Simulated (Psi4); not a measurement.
**PBE0/6-311+G(d,p) run of [C3H5]+ (SMILES C=C[CH2+])**

Aim: the vertical singlet–triplet gap of [C3H5]+ at PBE0/6-311+G**, from 2 runs. 

The results are computed with Psi4 1.11.

2 further runs of the same task are left out: 2 set aside as unsound or not needed.

### 1 The structure to begin with

[C3H5]+: 8 atoms, total charge +1, spin state singlet. SMILES: `C=C[CH2+]`. The shape is that of a GFN2-xTB optimisation. This is one conformer, not always the lowest.

Bond lengths: C1–C2 1.378 Å, C2–C3 1.378 Å, C1–H4 1.086 Å, C1–H5 1.085 Å, C2–H6 1.085 Å, C3–H7 1.085 Å, C3–H8 1.085 Å. Angles: C1–C2–C3 120.5°, C1–C2–H6 119.7°, C3–C2–H6 119.7°, C2–C1–H4 121.5°, C2–C1–H5 121.4°, C2–C3–H7 121.5°, C2–C3–H8 121.4°, H4–C1–H5 117.0°, H7–C3–H8 117.0°.

### 2 A single-point energy at PBE0/6-311+G(d,p)

Input file calc.py:

```python
import psi4

psi4.set_memory('1600 MB')
psi4.set_num_threads(1)
psi4.core.set_output_file('c3h5.out', False)

mol = psi4.geometry("""
1 1
C     -0.81575697     1.75593352    -1.20950031
C      0.54494032     0.51160555     0.62952446
C      0.46547734    -2.08472696     0.80513671
H     -1.97640786     0.73718216    -2.55963404
H     -0.77221768     3.79919989    -1.37248919
H      1.68731756     1.58633060     1.95125561
H     -0.65764359    -3.21368714    -0.48732257
H      1.52430978    -3.09181871     2.24302932
units bohr
symmetry c1
no_reorient
no_com
""")

psi4.set_options({
    'basis': '6-311+G**',
    'puream': True,
    'e_convergence': 1e-09,
    'd_convergence': 1e-08,
    'scf_type': 'pk',
    'dft_radial_points': 99,
    'dft_spherical_points': 590,
})

E, wfn = psi4.energy('pbe0', return_wfn=True)
psi4.oeprop(wfn, 'MULLIKEN_CHARGES', 'MAYER_INDICES', 'LOWDIN_CHARGES')
print(f'total energy {E:.8f} hartree = {E * 27.211386:.5f} eV')
for k, v in sorted(psi4.core.scalar_variables().items()):
    print(f'{k:45s} {v:18.10f}')
```

On the command line:

```console
python calc.py
```

c3h5.out:

```text
[...]
  Running in c1 symmetry.
[...]
  Nuclear repulsion =   65.336714233219467
[...]
  Multiplicity = 1
[...]
  Nalpha       = 11
  Nbeta        = 11
[...]
    Number of basis functions: 96
[...]
   @RKS iter   1:  -116.70515560794834   -2.75279e-01   5.41439e-03 ADIIS/DIIS
[...]
   @RKS iter  10:  -116.84111550018862   -2.78533e-12   1.70249e-09 DIIS
[...]
    Orbital Energies [Eh]
    ---------------------
    Doubly Occupied:
       1A    -10.538562     2A    -10.538426     3A    -10.490741
       4A     -1.098402     5A     -0.967078     6A     -0.835393
       7A     -0.761443     8A     -0.722445     9A     -0.659956
      10A     -0.634088    11A     -0.587299
[...]
  @RKS Final Energy:  -116.84111550018862
   => Energetics <=
    Nuclear Repulsion Energy =             65.3367142332194675
    One-Electron Energy =                -279.1147095911269389
    Two-Electron Energy =                 110.3218516899598569
    DFT Exchange-Correlation Energy =     -13.3849718322410176
    Empirical Dispersion Energy =           0.0000000000000000
    VV10 Nonlocal Energy =                  0.0000000000000000
    Total Energy =                       -116.8411155001886215
[...]
 Multipole Moments:
 ------------------------------------------------------------------------------------
     Multipole            Electronic (a.u.)      Nuclear  (a.u.)        Total (a.u.)
 ------------------------------------------------------------------------------------
 L = 1.  Multiply by 2.5417464519 to convert [e a0] to [Debye]
 Dipole X            :         -1.0662636            0.9733223           -0.0929413
 Dipole Y            :         -1.0006333            0.9140795           -0.0865538
 Dipole Z            :         -1.2331595            1.1258043           -0.1073552
 Magnitude           :                                                    0.1662973
[...]
  Mulliken Charges: (a.u.)
   Center  Symbol    Alpha    Beta     Spin     Total
       1     C     3.10243  3.10243  0.00000 -0.20487
       2     C     2.91513  2.91513  0.00000  0.16974
       3     C     3.10259  3.10259  0.00000 -0.20519
       4     H     0.37898  0.37898  0.00000  0.24204
       5     H     0.37078  0.37078  0.00000  0.25843
       6     H     0.38026  0.38026  0.00000  0.23948
       7     H     0.37902  0.37902  0.00000  0.24196
       8     H     0.37080  0.37080  0.00000  0.25840
   Total alpha = 11.00000, Total beta = 11.00000, Total charge =  1.00000
[...]
```

On the terminal:

```text
total energy -116.84111550 hartree = -3179.40869 eV
CURRENT ENERGY                                   -116.8411155002
CURRENT REFERENCE ENERGY                         -116.8411155002
DD SOLVATION ENERGY                                 0.0000000000
DFT FUNCTIONAL TOTAL ENERGY                      -116.8411155002
DFT TOTAL ENERGY                                 -116.8411155002
DFT VV10 ENERGY                                     0.0000000000
DFT XC ENERGY                                     -13.3849718322
GRID ELECTRONS ALPHA                               10.9999999222
GRID ELECTRONS BETA                                10.9999999222
GRID ELECTRONS TOTAL                               21.9999998443
NUCLEAR REPULSION ENERGY                           65.3367142332
ONE-ELECTRON ENERGY                              -279.1147095911
PCM POLARIZATION ENERGY                             0.0000000000
PE ENERGY                                           0.0000000000
SCF ITERATION ENERGY                             -116.8411155002
SCF ITERATIONS                                     10.0000000000
SCF TOTAL ENERGY                                 -116.8411155002
TWO-ELECTRON ENERGY                               110.3218516900
XC GRID RADIAL POINTS                              99.0000000000
XC GRID SPHERICAL POINTS                          590.0000000000
XC GRID TOTAL POINTS                           447577.0000000000
```

It took 14 s on 1 thread of Intel Xeon 6975P-C (Granite Rapids), shared host; peak memory 0.77 GiB.

### 3 The triplet: energy and gradient at UPBE0/6-311+G(d,p)

Input file c3h5.py:

```python
import psi4

psi4.set_memory(1600000000)
psi4.set_num_threads(1)
psi4.set_output_file('c3h5.out', False)

geom = psi4.geometry("""
1 3
C     -0.81575697     1.75593352    -1.20950031
C      0.54494032     0.51160555     0.62952446
C      0.46547734    -2.08472696     0.80513671
H     -1.97640786     0.73718216    -2.55963404
H     -0.77221768     3.79919989    -1.37248919
H      1.68731756     1.58633060     1.95125561
H     -0.65764359    -3.21368714    -0.48732257
H      1.52430978    -3.09181871     2.24302932
units bohr
symmetry c1
""")

options = {'reference': 'uks', 'puream': True, 'e_convergence': 1e-09, 'd_convergence': 1e-08, 'scf_type': 'pk', 'dft_radial_points': 99, 'dft_spherical_points': 590, 'maxiter': 200}
psi4.set_options(options)

E = psi4.gradient('pbe0/6-311+G**')
print('gradient / Eh bohr^-1')
print(E.np.round(6))
```

On the command line:

```console
python c3h5.py
```

c3h5.out, cut to the lines that bear on the results:

```text
[...]
  Running in c1 symmetry.
[...]
  Nuclear repulsion =   65.336714233219467
[...]
  Multiplicity = 3
[...]
  Nalpha       = 12
  Nbeta        = 10
[...]
    Number of basis functions: 96
[...]
   @UKS iter   1:  -116.62950237367738   -1.99626e-01   5.04596e-03 ADIIS/DIIS
[...]
   @UKS iter  12:  -116.74679550751910   -4.64695e-12   3.85898e-09 DIIS
[...]
   @S^2 Observed:                2.006073704E+00
[...]
  @UKS Final Energy:  -116.74679550751910
   => Energetics <=
    Nuclear Repulsion Energy =             65.3367142332194675
    One-Electron Energy =                -278.8618635183229912
    Two-Electron Energy =                 110.2060744859761456
    DFT Exchange-Correlation Energy =     -13.4277207083917371
    Empirical Dispersion Energy =           0.0000000000000000
    VV10 Nonlocal Energy =                  0.0000000000000000
    Total Energy =                       -116.7467955075190957
[...]
 Multipole Moments:
 ------------------------------------------------------------------------------------
     Multipole            Electronic (a.u.)      Nuclear  (a.u.)        Total (a.u.)
 ------------------------------------------------------------------------------------
 L = 1.  Multiply by 2.5417464519 to convert [e a0] to [Debye]
 Dipole X            :          0.2930687           -0.2258884            0.0671804
 Dipole Y            :          0.2746439           -0.2121385            0.0625054
 Dipole Z            :          0.3388071           -0.2612909            0.0775162
 Magnitude           :                                                    0.1201203
[...]
  -Total Gradient:
     Atom            X                  Y                   Z
    ------   -----------------  -----------------  -----------------
       1        0.031589580160    -0.045826976583     0.044576805161
       2       -0.022413700152    -0.021499013674    -0.025990646366
       3       -0.006807471186     0.069498863382    -0.015837563751
       4       -0.000150089337     0.001141466680    -0.000346478749
       5       -0.000480755010     0.000156765381    -0.000627045828
       6       -0.002105096270    -0.001935720868    -0.002384526406
       7        0.000559417032    -0.000769057919     0.000797647333
       8       -0.000191801306    -0.000766246992    -0.000188093815
[...]
```

Standard output:

```text
gradient / Eh bohr^-1
[[ 0.03159  -0.045827  0.044577]
 [-0.022414 -0.021499 -0.025991]
 [-0.006807  0.069499 -0.015838]
 [-0.00015   0.001141 -0.000346]
 [-0.000481  0.000157 -0.000627]
 [-0.002105 -0.001936 -0.002385]
 [ 0.000559 -0.000769  0.000798]
 [-0.000192 -0.000766 -0.000188]]
```

It took 27 s on 1 thread of Intel Xeon 6975P-C (Granite Rapids), shared host; peak memory 0.77 GiB.

### 4 What came out

At PBE0/6-311+G**:

| quantity | value |
| --- | --- |
| singlet: total energy | -116.84112 Eh |
| singlet: HOMO energy | -15.98 eV |
| singlet: LUMO energy | -10.36 eV |
| singlet: HOMO–LUMO gap | 5.62 eV |
| triplet: total energy | -116.74680 Eh |
| triplet: HOMO energy (highest over α and β) | -13.36 eV |
| triplet: LUMO energy (lowest over α and β) | -12.92 eV |
| triplet: ⟨S²⟩ | 2.006 |
| triplet: largest force on an atom | 3.682 eV/Å |
| vertical energy of the triplet above the singlet | 2.567 eV |

At this shape the triplet lies 2.57 eV (248 kJ/mol) above the singlet. Mulliken charges (singlet) run from -0.21 on C3 to +0.26 on H5; in a basis this large or diffuse they mean little.
